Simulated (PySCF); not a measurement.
**SF under other conditions**

One physical setting of the base script is moved in each run, with the edits that it forces.

Program: PySCF 2.14.0. Level of theory: each script names its method and basis. These are calculated values, not measurements.

1 further run of the same task is left out (it didn't finish).

## 1. The starting structure

SF: 2 atoms, charge 0, spin multiplicity 2.

Bond lengths: S1–F2 1.600 Å.

## 2. Base script

The input, input.py:

```python
from pyscf import gto, scf, cc

mol = gto.M(
    atom='S 0 0 0; F 0 0 1.6',
    basis='cc-pvdz',
    charge=0,
    spin=1,
    verbose=4,
)
mf = scf.UHF(mol)
mf.kernel()
mycc = cc.CCSD(mf)
mycc.kernel()
mycc.ccsd_t()
mf.dip_moment()
print('orbital energies (hartree):', [e[max(0, n-3):n+3].round(4) for e, n in zip(mf.mo_energy, mol.nelec)])
```

Launch:

```bash
$ OMP_NUM_THREADS=1 python input.py
```

Its log is not repeated here.

In short: E(SCF) = -496.907601 Eh, 11 cycles, E(CCSD) − E(SCF) = -0.31828 Eh, (T) = -0.00651 Eh, ⟨S²⟩ = 0.761, μ = 1.50 D (of the SCF density).

The bond length is a typed value, not an optimised one.

## 3. Bond 0.1 Å

Run 1 changes bond length: 1.6 Å → 0.1 Å.

Changes to input.py since step 2:

```diff
@@ -3,3 +3,3 @@
 mol = gto.M(
-    atom='S 0 0 0; F 0 0 1.6',
+    atom='S 0 0 0; F 0 0 0.1',
     basis='cc-pvdz',
```

Launch:

```bash
$ OMP_NUM_THREADS=1 python input.py
```

The log of the run:

```text
PySCF version 2.14.0

[INPUT] verbose = 4
[INPUT] num. atoms = 2
[INPUT] num. electrons = 25
[INPUT] charge = 0
[INPUT] spin (= nelec alpha-beta = 2S) = 1
[INPUT] symmetry False subgroup None
[INPUT] Mole.unit = angstrom
[INPUT] Symbol           X                Y                Z      unit          X                Y                Z       unit  Magmom
[INPUT]  1 S      0.000000000000   0.000000000000   0.000000000000 AA    0.000000000000   0.000000000000   0.000000000000 Bohr   0.0
[INPUT]  2 F      0.000000000000   0.000000000000   0.100000000000 AA    0.000000000000   0.000000000000   0.188972612457 Bohr   0.0

nuclear repulsion = 762.0151837248
number of shells = 10
number of NR pGTOs = 67
number of NR cGTOs = 32
basis = cc-pvdz
ecp = {}

******** <class 'pyscf.scf.uhf.UHF'> ********
method = UHF
initial guess = minao
damping factor = 0
level_shift factor = 0
DIIS = <class 'pyscf.scf.diis.CDIIS'>
diis_start_cycle = 1
diis_space = 8
diis_damp = 0
SCF conv_tol = 1e-09
SCF conv_tol_grad = None
SCF max_cycles = 50
direct_scf = True
direct_scf_tol = 1e-13
number electrons alpha = 13  beta = 12
Set gradient conv threshold to 3.16228e-05
init E= -196.184233077375
[... the frontier-level lines of each cycle are left out ...]

cycle= 1 E= -76.7411606975793  delta_E=  119  |g|= 1.62  |ddm|= 87.3
cycle= 2 E= -76.915279419002  delta_E= -0.174  |g|= 0.128  |ddm|= 9.63
cycle= 3 E= -76.921890077914  delta_E= -0.00661  |g|= 0.0321  |ddm|= 1.03
cycle= 4 E= -76.9226671736715  delta_E= -0.000777  |g|= 0.0148  |ddm|= 0.442
cycle= 5 E= -76.9227856504967  delta_E= -0.000118  |g|= 0.0046  |ddm|= 0.158
cycle= 6 E= -76.9228187217134  delta_E= -3.31e-05  |g|= 0.00135  |ddm|= 0.128
cycle= 7 E= -76.9228219169364  delta_E= -3.2e-06  |g|= 0.000281  |ddm|= 0.0525
cycle= 8 E= -76.9228220456171  delta_E= -1.29e-07  |g|= 6.01e-05  |ddm|= 0.00983
cycle= 9 E= -76.9228220513018  delta_E= -5.68e-09  |g|= 1.68e-05  |ddm|= 0.00161
cycle= 10 E= -76.9228220518455  delta_E= -5.44e-10  |g|= 6.41e-06  |ddm|= 0.000306
Extra cycle  E= -76.92282205191  delta_E= -6.45e-11  |g|= 4.01e-06  |ddm|= 6.75e-05
converged SCF energy = -76.92282205191  <S^2> = 0.75091907  2S+1 = 2.0009189

******** <class 'pyscf.cc.uccsd.UCCSD'> ********
CC2 = 0
CCSD nocc = (np.int64(13), np.int64(12)), nmo = (32, 32)
max_cycle = 50
direct = 0
conv_tol = 1e-07
conv_tol_normt = 1e-06
diis_space = 6
diis_start_cycle = 0
diis_start_energy_diff = 1e+09
Init t2, MP2 energy = -0.237351216255834
Init E_corr(UCCSD) = -0.237351216272568
cycle = 1  E_corr(UCCSD) = -0.241221753264413  dE = -0.00387053699  norm(t1,t2) = 0.0647168
cycle = 2  E_corr(UCCSD) = -0.246937931493921  dE = -0.00571617823  norm(t1,t2) = 0.018232
cycle = 3  E_corr(UCCSD) = -0.247633995345918  dE = -0.000696063852  norm(t1,t2) = 0.010095
cycle = 4  E_corr(UCCSD) = -0.248544887898201  dE = -0.000910892552  norm(t1,t2) = 0.00346611
cycle = 5  E_corr(UCCSD) = -0.248480770777923  dE = 6.41171203e-05  norm(t1,t2) = 0.000591694
cycle = 6  E_corr(UCCSD) = -0.248479803711723  dE = 9.670662e-07  norm(t1,t2) = 0.000221665
cycle = 7  E_corr(UCCSD) = -0.248487716365157  dE = -7.91265343e-06  norm(t1,t2) = 9.04347e-05
cycle = 8  E_corr(UCCSD) = -0.248487693669757  dE = 2.26954002e-08  norm(t1,t2) = 2.65616e-05
cycle = 9  E_corr(UCCSD) = -0.248487066341686  dE = 6.27328071e-07  norm(t1,t2) = 9.32242e-06
cycle = 10  E_corr(UCCSD) = -0.248487112347227  dE = -4.60055415e-08  norm(t1,t2) = 2.47561e-06
cycle = 11  E_corr(UCCSD) = -0.248487122702085  dE = -1.0354858e-08  norm(t1,t2) = 6.67339e-07
UCCSD converged
E(UCCSD) = -77.17130917461206  E_corr = -0.2484871227020852
UCCSD(T) correction = -0.00472178845432724
Dipole moment(X, Y, Z, Debye): -0.00000, -0.00000,  0.84089
orbital energies (hartree): [array([-0.4202, -0.4202, -0.2985,  0.3203,  0.3203,  0.3796]), array([-0.6527, -0.4172, -0.4172,  0.1388,  0.3574,  0.3574])]
```

It took 3.8 s on 1 thread of Arm Neoverse V1, shared host.

The geometry (0.1 Å) was meant as a poor choice, so the numbers below may not describe SF as the base run means it. This run: E(SCF) = -76.922822 Eh, 10 cycles, E(CCSD) − E(SCF) = -0.24849 Eh, (T) = -0.00472 Eh, ⟨S²⟩ = 0.751, μ = 0.84 D (reversed against the base) (of the SCF density).

## 4. Bond 1.792 Å

Run 2 changes bond length: 1.6 Å → 1.792 Å.

Changes to input.py since step 2:

```diff
@@ -3,3 +3,3 @@
 mol = gto.M(
-    atom='S 0 0 0; F 0 0 1.6',
+    atom='S 0 0 0; F 0 0 1.792',
     basis='cc-pvdz',
```

Launch:

```bash
$ OMP_NUM_THREADS=1 python input.py
```

The log of the run:

```text
[... 11 set-up lines left out, the same as in an earlier log ...]
[INPUT]  2 F      0.000000000000   0.000000000000   1.792000000000 AA    0.000000000000   0.000000000000   3.386389215221 Bohr   0.0
[... 1 set-up line left out, the same as in an earlier log ...]
nuclear repulsion = 42.5231687346429
[... 22 set-up lines left out, the same as in an earlier log ...]
init E= -496.577277915093
[... the frontier-level lines of each cycle are left out ...]

cycle= 1 E= -496.841909221219  delta_E= -0.265  |g|= 0.322  |ddm|= 0.965
cycle= 2 E= -496.872878359783  delta_E= -0.031  |g|= 0.234  |ddm|= 0.356
cycle= 3 E= -496.891912715085  delta_E= -0.019  |g|= 0.0337  |ddm|= 0.134
cycle= 4 E= -496.892976352216  delta_E= -0.00106  |g|= 0.012  |ddm|= 0.0347
cycle= 5 E= -496.893245780002  delta_E= -0.000269  |g|= 0.00527  |ddm|= 0.0197
cycle= 6 E= -496.893317040778  delta_E= -7.13e-05  |g|= 0.00192  |ddm|= 0.0126
cycle= 7 E= -496.893325617425  delta_E= -8.58e-06  |g|= 0.000979  |ddm|= 0.00444
cycle= 8 E= -496.89332844535  delta_E= -2.83e-06  |g|= 0.000802  |ddm|= 0.00198
cycle= 9 E= -496.893332513147  delta_E= -4.07e-06  |g|= 0.000585  |ddm|= 0.00359
cycle= 10 E= -496.893336719848  delta_E= -4.21e-06  |g|= 0.000258  |ddm|= 0.00642
cycle= 11 E= -496.893337407362  delta_E= -6.88e-07  |g|= 7.95e-05  |ddm|= 0.00307
cycle= 12 E= -496.89333744202  delta_E= -3.47e-08  |g|= 3.81e-05  |ddm|= 0.000656
cycle= 13 E= -496.893337444326  delta_E= -2.31e-09  |g|= 1.21e-05  |ddm|= 0.000151
cycle= 14 E= -496.893337444507  delta_E= -1.81e-10  |g|= 3.35e-06  |ddm|= 1.92e-05
Extra cycle  E= -496.893337444518  delta_E= -1.03e-11  |g|= 1.77e-06  |ddm|= 3.32e-06
converged SCF energy = -496.893337444518  <S^2> = 0.76115457  2S+1 = 2.0111236

******** <class 'pyscf.cc.uccsd.UCCSD'> ********
CC2 = 0
CCSD nocc = (np.int64(13), np.int64(12)), nmo = (32, 32)
max_cycle = 50
direct = 0
conv_tol = 1e-07
conv_tol_normt = 1e-06
diis_space = 6
diis_start_cycle = 0
diis_start_energy_diff = 1e+09
Init t2, MP2 energy = -0.307399524379065
Init E_corr(UCCSD) = -0.307399524381313
cycle = 1  E_corr(UCCSD) = -0.312247395242113  dE = -0.00484787086  norm(t1,t2) = 0.090232
cycle = 2  E_corr(UCCSD) = -0.323101577398629  dE = -0.0108541822  norm(t1,t2) = 0.0316203
cycle = 3  E_corr(UCCSD) = -0.323154838042601  dE = -5.3260644e-05  norm(t1,t2) = 0.024895
cycle = 4  E_corr(UCCSD) = -0.325734202537419  dE = -0.00257936449  norm(t1,t2) = 0.0123105
cycle = 5  E_corr(UCCSD) = -0.325789734363079  dE = -5.55318257e-05  norm(t1,t2) = 0.00509467
cycle = 6  E_corr(UCCSD) = -0.32557107575594  dE = 0.000218658607  norm(t1,t2) = 0.00236826
cycle = 7  E_corr(UCCSD) = -0.325605548996945  dE = -3.4473241e-05  norm(t1,t2) = 0.00100993
cycle = 8  E_corr(UCCSD) = -0.325638813921609  dE = -3.32649247e-05  norm(t1,t2) = 0.000263519
cycle = 9  E_corr(UCCSD) = -0.32563557784759  dE = 3.23607402e-06  norm(t1,t2) = 0.000106207
cycle = 10  E_corr(UCCSD) = -0.325635216033546  dE = 3.61814044e-07  norm(t1,t2) = 3.62892e-05
cycle = 11  E_corr(UCCSD) = -0.325635019057355  dE = 1.96976191e-07  norm(t1,t2) = 1.44166e-05
cycle = 12  E_corr(UCCSD) = -0.325634619093393  dE = 3.99963962e-07  norm(t1,t2) = 6.99502e-06
cycle = 13  E_corr(UCCSD) = -0.325634551861209  dE = 6.72321841e-08  norm(t1,t2) = 2.85436e-06
cycle = 14  E_corr(UCCSD) = -0.325634457516476  dE = 9.43447326e-08  norm(t1,t2) = 1.28466e-06
cycle = 15  E_corr(UCCSD) = -0.325634472870562  dE = -1.53540862e-08  norm(t1,t2) = 6.82161e-07
UCCSD converged
E(UCCSD) = -497.2189719173882  E_corr = -0.3256344728705622
UCCSD(T) correction = -0.00794143647008907
Dipole moment(X, Y, Z, Debye):  0.00000, -0.00000, -2.40063
orbital energies (hartree): [array([-0.6083, -0.4917, -0.428 ,  0.054 ,  0.6086,  0.612 ]), array([-0.6257, -0.6063, -0.4068, -0.0112,  0.0746,  0.6361])]
```

Run time: 4.4 s. Hardware: 1 thread of Arm Neoverse V1, shared host.

Outcome: E(SCF) = -496.893337 Eh (+0.3881 eV from the base), 14 cycles, E(CCSD) − E(SCF) = -0.32563 Eh, (T) = -0.00794 Eh, ⟨S²⟩ = 0.761, μ = 2.40 D (of the SCF density).

## 5. Charge +2

Run 3 changes charge: 0 → 2.

Changes to input.py since step 2:

```diff
@@ -5,3 +5,3 @@
     basis='cc-pvdz',
-    charge=0,
+    charge=2,
     spin=1,
```

Launch:

```bash
$ OMP_NUM_THREADS=1 python input.py
```

The log of the run:

```text
[... 4 set-up lines left out, the same as in an earlier log ...]
[INPUT] num. electrons = 23
[INPUT] charge = 2
[... 5 set-up lines left out, the same as in an earlier log ...]
[INPUT]  2 F      0.000000000000   0.000000000000   1.600000000000 AA    0.000000000000   0.000000000000   3.023561799304 Bohr   0.0
[... 1 set-up line left out, the same as in an earlier log ...]
nuclear repulsion = 47.6259489828
[... 20 set-up lines left out, the same as in an earlier log ...]
number electrons alpha = 12  beta = 11
[... 1 set-up line left out, the same as in an earlier log ...]
init E= -496.852207277136

[... the frontier-level lines of each cycle are left out ...]

cycle= 1 E= -495.585296295978  delta_E= 1.27  |g|= 0.517  |ddm|= 1.11
cycle= 2 E= -495.705242525877  delta_E= -0.12  |g|= 0.342  |ddm|= 0.769
cycle= 3 E= -495.745147009557  delta_E= -0.0399  |g|= 0.141  |ddm|= 0.244
cycle= 4 E= -495.752570950474  delta_E= -0.00742  |g|= 0.0238  |ddm|= 0.0748
cycle= 5 E= -495.75356327734  delta_E= -0.000992  |g|= 0.0111  |ddm|= 0.0411
cycle= 6 E= -495.753881615929  delta_E= -0.000318  |g|= 0.00487  |ddm|= 0.026
cycle= 7 E= -495.753951982286  delta_E= -7.04e-05  |g|= 0.00195  |ddm|= 0.0144
cycle= 8 E= -495.753963863782  delta_E= -1.19e-05  |g|= 0.00149  |ddm|= 0.00432
cycle= 9 E= -495.753980606019  delta_E= -1.67e-05  |g|= 0.000941  |ddm|= 0.00804
cycle= 10 E= -495.753990716262  delta_E= -1.01e-05  |g|= 0.000325  |ddm|= 0.0105
cycle= 11 E= -495.753991318663  delta_E= -6.02e-07  |g|= 0.000126  |ddm|= 0.00251
cycle= 12 E= -495.753991374622  delta_E= -5.6e-08  |g|= 4.22e-05  |ddm|= 0.000659
cycle= 13 E= -495.753991379079  delta_E= -4.46e-09  |g|= 2.37e-05  |ddm|= 0.000106
cycle= 14 E= -495.753991380441  delta_E= -1.36e-09  |g|= 1.37e-05  |ddm|= 6.14e-05
cycle= 15 E= -495.753991381051  delta_E= -6.1e-10  |g|= 8.93e-06  |ddm|= 4.24e-05
Extra cycle  E= -495.753991381198  delta_E= -1.46e-10  |g|= 7.35e-06  |ddm|= 1.14e-05
converged SCF energy = -495.753991381198  <S^2> = 0.76770132  2S+1 = 2.0176237

******** <class 'pyscf.cc.uccsd.UCCSD'> ********
CC2 = 0
CCSD nocc = (np.int64(12), np.int64(11)), nmo = (32, 32)
max_cycle = 50
direct = 0
conv_tol = 1e-07
conv_tol_normt = 1e-06
diis_space = 6
diis_start_cycle = 0
diis_start_energy_diff = 1e+09
Init t2, MP2 energy = -0.31471391269375
Init E_corr(UCCSD) = -0.314713912753971
cycle = 1  E_corr(UCCSD) = -0.299472073075886  dE = 0.0152418397  norm(t1,t2) = 0.178851
cycle = 2  E_corr(UCCSD) = -0.327782645411479  dE = -0.0283105723  norm(t1,t2) = 0.0877121
cycle = 3  E_corr(UCCSD) = -0.322958182885001  dE = 0.00482446253  norm(t1,t2) = 0.0898223
cycle = 4  E_corr(UCCSD) = -0.327627647048392  dE = -0.00466946416  norm(t1,t2) = 0.0319055
cycle = 5  E_corr(UCCSD) = -0.328227421655402  dE = -0.000599774607  norm(t1,t2) = 0.00751571
cycle = 6  E_corr(UCCSD) = -0.327820726006298  dE = 0.000406695649  norm(t1,t2) = 0.00351066
cycle = 7  E_corr(UCCSD) = -0.327783787200105  dE = 3.69388062e-05  norm(t1,t2) = 0.00129524
cycle = 8  E_corr(UCCSD) = -0.327830027800212  dE = -4.62406001e-05  norm(t1,t2) = 0.000434567
cycle = 9  E_corr(UCCSD) = -0.327825053216065  dE = 4.97458415e-06  norm(t1,t2) = 0.000282434
cycle = 10  E_corr(UCCSD) = -0.327824954014494  dE = 9.92015715e-08  norm(t1,t2) = 0.000161444
cycle = 11  E_corr(UCCSD) = -0.327829334164912  dE = -4.38015042e-06  norm(t1,t2) = 9.82107e-05
cycle = 12  E_corr(UCCSD) = -0.327827535529502  dE = 1.79863541e-06  norm(t1,t2) = 5.1099e-05
cycle = 13  E_corr(UCCSD) = -0.327829077992553  dE = -1.54246305e-06  norm(t1,t2) = 2.34185e-05
cycle = 14  E_corr(UCCSD) = -0.327829474749529  dE = -3.96756976e-07  norm(t1,t2) = 1.20086e-05
cycle = 15  E_corr(UCCSD) = -0.327829452231185  dE = 2.25183444e-08  norm(t1,t2) = 6.5167e-06
cycle = 16  E_corr(UCCSD) = -0.327829423396752  dE = 2.8834433e-08  norm(t1,t2) = 3.19615e-06
cycle = 17  E_corr(UCCSD) = -0.327829443703671  dE = -2.03069191e-08  norm(t1,t2) = 2.05608e-06
cycle = 18  E_corr(UCCSD) = -0.327829385186717  dE = 5.85169544e-08  norm(t1,t2) = 1.30306e-06
cycle = 19  E_corr(UCCSD) = -0.327829394671688  dE = -9.4849717e-09  norm(t1,t2) = 7.43497e-07
UCCSD converged
E(UCCSD) = -496.0818207758693  E_corr = -0.3278293946716884
UCCSD(T) correction = -0.016579159648903

WARN: System has nonzero charge 2; the dipole moment is origin-dependent.
Location of origin: [0. 0. 0.]

Dipole moment(X, Y, Z, Debye): -0.00000, -0.00000,  0.75134
orbital energies (hartree): [array([-1.3579, -1.33  , -1.2141, -0.7769, -0.5686, -0.0482]), array([-1.3535, -1.3425, -1.3409, -0.7513, -0.6868, -0.5441])]
```

It took 4.7 s on 1 thread of Arm Neoverse V1, shared host.

Result: E(SCF) = -495.753991 Eh (+31.3913 eV from the base), 15 cycles, E(CCSD) − E(SCF) = -0.32783 Eh, (T) = -0.01658 Eh, ⟨S²⟩ = 0.768.

The dipole of an ion depends on the origin.

[end of part 1 of 2]
